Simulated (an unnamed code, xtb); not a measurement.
## Ranking isomers of C5H10N+

9 gas-phase structures of C5H10N+, from a drawn sample of its isomers (lower ones may exist). Each was relaxed with GFN2-xTB; where two conformers were screened, the lower at r2SCAN-D4/def2-SVP is listed:

A. `C=C1C[NH+](C)C1`, a singlet
B. `C=C/[N+](C)=C/C`, a singlet
C. `CC#[N+]CCC`, a singlet
D. `C=CC=[N+](C)C`, a singlet
E. `C=C1CC[NH2+]C1`, a singlet
F. `C=[N+](C)/C=C\C`, a singlet
G. `C#[N+]CCCC`, a singlet
H. `C=CC1C[NH2+]C1`, a singlet
I. `C1=CC[NH2+]CC1`, a singlet

Estimate their order in r2SCAN-D4/def2-SVP energy at these geometries, lowest first.

Calculated order at r2SCAN-D4/def2-SVP: I (0.000), E (0.245), D (0.463), C (0.572), B (0.652), F (0.976), H (1.218), A (1.219), G (1.613) eV. Less than 1 kcal/mol parts H and A, so the order within that pair means little.

Energies above the lowest of each column, in eV; the last columns are at B3LYP/def2-SVP geometries and were run for some of them only (a dash: not run or not comparable):

```
structure  GFN2-xTB  HF/STO-3G  r2SCAN-D4/def2-SVP  B3LYP/def2-SVP  CCSD(T)/def2-SVP + ΔMP2/def2-TZVPP
        I     0.000      0.000               0.000           0.000                               0.000
        E     0.092      0.141               0.245           0.231                               0.192
        D     0.234      1.403               0.463           0.302                               0.497
        C     0.186      1.175               0.572           0.362                               0.538
        B     0.293      1.671               0.652           0.506                               0.668
        F     0.521      2.043               0.976               –                                   –
        H     1.018      1.225               1.218               –                                   –
        A     0.621      1.065               1.219               –                                   –
        G     1.242      2.248               1.613               –                                   –
```

Every level run on I puts it lowest or level with the lowest. Flexible structures stand in one conformer each, not always the lowest. C keeps a small imaginary mode. Frequencies (GFN2-xTB) were run for B, C, D, E, I alone. ΔMP2 is the change of the MP2 energy from the smaller to the larger basis.

Over these structures GFN2-xTB departs from r2SCAN-D4/def2-SVP by 0.143 eV on average once a common shift is removed. The r2SCAN-D4/def2-SVP energy: about 1.6 s on a shared host (unnamed code).

Hardware used for the timed runs behind this: 4 threads of Arm Neoverse V1. The machines were shared with other jobs. The unnamed code was a development build.
